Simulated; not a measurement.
Results of HSE06 (plane waves, PAW) for cubic perovskite BaSnO₃.

Settings: plane-wave cutoff 520 eV, 6×6×6 k mesh, scalar-relativistic PAW data made under PBE.

Computed at the level's own relaxed cell.

Hill averages of the elastic tensor: K = 159.7 GPa, G = 102.1 GPa. Volume 14.001 Å³/atom, mean atomic mass 60.807 u.

Q: Work out the density, the sound velocities of a polycrystal and the elastic Debye temperature at this level.

A: ρ = 1.66054 × 60.807/14.001 = 7.212 g/cm³. v_l = √[(K + 4G/3)/ρ] = 6.405 km/s and v_t = √(G/ρ) = 3.763 km/s. The mean follows from 3/v_m³ = 1/v_l³ + 2/v_t³: v_m = 4.171 km/s. Θ_D = (ħ/k_B) v_m (6π²/V)^(1/3) = 76.38 K Å s/km × 4.171 × 1.6172 Å⁻¹ = 515 K, counting all atoms of the cell.
